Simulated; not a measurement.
# CHSi (doublet): inputs that go wrong at scale of all distances = 2.447, part 2 of 2

Gaussian basis; the settings change from run to run. Earlier steps stand in the parts before.

### Step 3. Try 2

The input, in.yaml:

```yaml
crystal:
  periodic: [false, false, false]
  atoms:
    - {symbol: Si, position_ang: [0.000000, 0.000000, -0.184942]}
    - {symbol: C, position_ang: [0.000000, 0.000000, 4.039241]}
    - {symbol: H, position_ang: [0.000000, 0.000000, -3.854299]}
basis:
  gaussian: {orbitals: STO-3G}
correlation: {active_space: {window: {electrons: 3, orbitals: 3}}}
magnetization: {spin_polarized: true, initial_magnetization: 1}
```

Command:

```console
> dft run in.yaml --threads 1 --pin off --events-out ev --progress --plain --max-ram 2393MiB
```

The program printed:

```text
Error: invalid value for `correlation.active_space`: it starts from restricted Hartree–Fock orbitals; set hamiltonian.xc: hf without magnetization.spin_polarized
```

Run time: 0.03 s. Hardware: 1 thread of Arm Neoverse V1, shared host.

What is wrong: The run was refused. An active space is asked on unrestricted orbitals. Fix: drop spin_polarized: true.

### Step 4. How the runs ended

The summary covers parts 1 to 2.

```csv
try,level,ended,cause,time
1,CCSDT(Q)/B/6-31G,not converged,"not converged in 300 cycles: update norm 1.450e-2, energy change -3.639e-3 eV",28 s
2,"CASSCF(3,3)/STO-3G",refused,an active space is asked on unrestricted orbitals,0.03 s
```

1 not converged, 1 refused.
